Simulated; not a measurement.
in.yaml

```yaml
crystal:
  periodic: [false, false, false]
  atoms:
    - {symbol: Se, position_ang: [0.000000, 0.000000, 0.000000]}
    - {symbol: Be, position_ang: [0.000000, 0.000000, 1.948600]}
basis:
  gaussian: {orbitals: aug-cc-pVDZ}
magnetization: {spin_polarized: true, initial_magnetization: 2}
correlation: {method: ccsd_t, electrons: outside_noble_gas}
```

```sh
$ dft run in.yaml --threads 1 --pin off --events-out ev --progress --plain --max-ram 2393MiB
```

The program prints:

```
619 factors; integrals over basis functions are off by at most 7.7e-4 eV
mean field evaluation 1: about -65698.9357 eV, gradient 6.9e0 eV
mean field evaluation 2: about -65698.9746 eV, gradient 7.0e0 eV
mean field evaluation 4: about -65700.0746 eV, gradient 1.6e0 eV
mean field evaluation 8: about -65700.1606 eV, gradient 2.4e-1 eV
mean field evaluation 16: about -65698.9359 eV, gradient 6.9e0 eV
mean field evaluation 32: about -65700.1624 eV, gradient 2.7e-6 eV
mean field evaluation 64: about -65700.1620 eV, gradient 8.8e-2 eV
mean field evaluation 96: about -65693.8904 eV, gradient 6.4e-1 eV
mean field evaluation 128: about -65697.0572 eV, gradient 1.6e-2 eV
mean field evaluation 160: about -65693.6780 eV, gradient 2.0e0 eV
mean field evaluation 192: about -65700.1624 eV, gradient 1.3e-3 eV
mean field evaluation 224: about -65695.9951 eV, gradient 5.5e0 eV
mean field evaluation 256: about -65697.0572 eV, gradient 3.7e-3 eV
mean field -65700.16237291 eV, -2414.4364340349 hartree, gradient 2.7e-6 eV, S^2 2.008066; 5 other end points of the search recorded, 0 dependent functions left out
determinant -65700.16237291 eV, -2414.4364340349 hartree, with singles and doubles -65703.69320914 eV, -2414.5661898732 hartree
determinant -65698.28917099 eV, -2414.3675951340 hartree, with singles and doubles -65701.94473325 eV, -2414.5019345692 hartree
determinant -65697.05717312 eV, -2414.3223200473 hartree, with singles and doubles -65700.74322544 eV, -2414.4577799716 hartree
15 core orbitals not correlated: weight in the atoms' cores, before any rotation towards them, 1.000 or more for the frozen orbitals, at most 0.000 for the correlated occupied ones
reference -65700.16237291 eV, -2414.4364340349 hartree; 5, 3 occupied and 39, 41 virtual orbitals, 619 factors
second order -3.02395984 eV of doubles, -0.00000000 eV of singles
cycle   1  -3.53400574 eV  change   -9.8e-2 eV  update   1.9e-2
cycle   2  -3.54406294 eV  change   -1.0e-2 eV  update   6.9e-3
cycle   3  -3.54686822 eV  change   -2.8e-3 eV  update   3.1e-3
cycle   4  -3.54868352 eV  change   -1.8e-3 eV  update   1.3e-3
cycle   5  -3.54902331 eV  change   -3.4e-4 eV  update   4.8e-4
cycle   6  -3.54915640 eV  change   -1.3e-4 eV  update   1.7e-4
cycle   7  -3.54917684 eV  change   -2.0e-5 eV  update   6.1e-5
cycle   8  -3.54917305 eV  change    3.8e-6 eV  update   2.1e-5
cycle   9  -3.54917386 eV  change   -8.1e-7 eV  update   7.4e-6
perturbative correction -0.11818135 eV, -0.0043430846 hartree
Total energy: -65703.82972812 eV, -2414.5712068530 hartree
```

For the same geometry and basis UCCSDT(Q) lies 29.4 meV lower.

Ran on 1 thread of AMD EPYC 9B14, shared host: 3.9 s wall, 0.16 GiB peak host memory.
